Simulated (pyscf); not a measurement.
`[GaH2][AsH2]` → `[AsH3]` + `[GaH]` [singlet], a 1,1-elimination (singlet surface; As–Ga, Ga–H broken, As–H formed). Structures and frequencies: ωB97X-D3(BJ)/def2-SVP in PySCF. MP2 and CC: frozen core, UHF for open shells. ΔMP2 is the change of the MP2 total energy from the triple- to the quadruple-zeta basis. Energies in kcal/mol from the reactant's lowest minimum found.

Small-basis levels: PySCF, no dispersion term, spherical d functions. AM1 to PM7: differences of heats of formation from MOPAC, which are fitted to 298 K values and so differ in kind from electronic energies by zero-point and thermal terms. 

```json
[
 {"level": "HF/STO-3G", "barrier": "104.1", "reaction energy": "+89.3"},
 {"level": "HF/6-31G*+LANL2DZ", "barrier": "74.0", "reaction energy": "+23.9"},
 {"level": "B3LYP/3-21G", "barrier": "51.8", "reaction energy": "+39.3"},
 {"level": "M06-2X/6-31G*+LANL2DZ", "barrier": "55.5", "reaction energy": "+29.6"},
 {"level": "B3LYP/def2-SVP", "barrier": "50.6", "reaction energy": "+25.1"},
 {"level": "AM1", "barrier": "-19.2", "reaction energy": "-29.0"},
 {"level": "PM6", "barrier": "81.2", "reaction energy": "+45.5"},
 {"level": "CCSD(T)/def2-TZVPP + ΔMP2(QZVPP)", "barrier": "52.6", "reaction energy": "+31.8"}
]
```

Against the last row the barrier runs from -71.8 (AM1) to +51.5 kcal/mol (HF/STO-3G). At AM1 this geometry lies under one side, so the entry may be no barrier of that level: it is a single point on another level's saddle. CCSD(T)/def2-TZVPP + ΔMP2(QZVPP) has limits of its own. On the product side the descent ends in an adduct with a As–Ga contact, 9.6 kcal/mol under the separated species and 33.3 kcal/mol under the saddle at ωB97X-D3(BJ)/def2-TZVP. What is counted as broken (As–Ga) persists as a longer contact in the product adduct; parting that adduct is a step of its own. At ωB97X-D3(BJ)/def2-TZVP the barrier from the zero used here is 61.1 kcal/mol. This is the saddle that the search found; another between the same sides may lie lower. One closed-shell reference is unstable to symmetry breaking; treat the single-reference values with care. The CCSD(T) − MP2 part came from the unnamed code, without density fitting, on the same reference. The frozen core leaves the outer d or s,p core shells of the metals and heavy elements correlated in the MP2 and CC values, and def2-TZVPP describes them poorly, which can shift differences by a few kcal/mol. In the def2 sets elements up to Kr have no core potential.
